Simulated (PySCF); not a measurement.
PySCF input:

```python
from pyscf import gto, scf, dft

mol = gto.M(
    atom='''
    N    -1.12319503    0.17225040    0.04963958
    N    -0.07168734   -0.38274060   -0.13869766
    O     1.04552207    0.18417893    0.07792581
    ''',
    basis='def2-tzvpd',
    charge=0,
    spin=2,
    verbose=4,
)

mf = dft.UKS(mol, xc='tpss').density_fit(auxbasis='def2-universal-jkfit')
mf.grids.level = 3
mf.conv_tol = 1e-9
mf.max_cycle = 100
mf.max_memory = 1500
mf.kernel()
if not mf.converged:
    mf = mf.newton()
    mf.kernel(mf.make_rdm1())
for _ in range(2):
    mo, _, stable, _ = mf.stability(return_status=True)
    if stable:
        break
    mf.kernel(mf.make_rdm1(mo, mf.mo_occ))
mf.analyze()
```

**Question.** Which total energy does the run end on?

**Answer.** -184.66858 Eh (TPSS/def2-TZVPD).
